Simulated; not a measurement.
# What a trial cell of Zr3Au relaxes into

These are results of an electronic-structure code, DFT PBE, scalar-relativistic, plane waves, PAW, not measurements. Cutoff 420 eV, Γ-centred k mesh, Gaussian smearing, no spin polarisation in the final step.

The start puts Zr3Au on the Li3N structure type (P6/mmm, No. 191), with Au in place of N, Zr in place of Li, at a guessed volume.

```
Zr Au
1.0
     4.52249    0.00000    0.00000
    -2.26124    3.91659    0.00000
     0.00000    0.00000    4.77301
Zr Au
3 1
Direct
  0.00000 0.00000 0.50000
  0.33333 0.66667 0.00000
  0.66667 0.33333 0.00000
  0.00000 0.00000 0.00000
```

Cell and atoms relax at zero pressure; the relaxation can't lower the symmetry of the start. After a coarse first stage the cell is made exact in the group found at 0.06 Å.

The zero of energy is the elements' standard structures at the same level; no fitted shifts are applied.

Problem. What does it relax into?

Solution. It keeps P6/mmm (No. 191). The result has the Li3N structure. Conventional cell: a = 4.949 Å, c = 5.168 Å. Zr on Wyckoff site b (1 atom of the primitive cell) has 2 Au at 2.58 Å; Zr on Wyckoff site c (2 atoms of the primitive cell) has 3 Au at 2.86 Å and 3 Zr at 2.86 Å; Au is coordinated by 2 Zr at 2.58 Å and 6 Zr at 2.86 Å.

Space group P6/mmm (No. 191). a = 4.949 Å, b = 4.949 Å, c = 5.168 Å, α = 90.00°, β = 90.00°, γ = 120.00°
```
atom site symmetry x y z
  Zr    1b     6/mmm  0.0000  0.0000  0.5000
  Zr    2c      -6m2  0.3333  0.6667  0.0000
  Au    1a     6/mmm  0.0000  0.0000  0.0000
```

Problem. What are its volume, energy, density and gap?

Solution. The volume per atom is 27.40 Å³. The density is 7.13 g/cm³, the energy over the elements is 0.66 eV/atom and the gap on the 12×12×10 mesh is 0 eV (a metal).

The final run used a 12×12×10 mesh on its 4-atom cell and 0.10 eV smearing. For metals, differences of a few meV/atom aren't resolved. Spin–orbit coupling is left out. A structure relaxed within its symmetry needn't be a true minimum.

Cost: 3 runs of about 2.4 core-minutes in all, on Arm Neoverse V1 (shared hosts).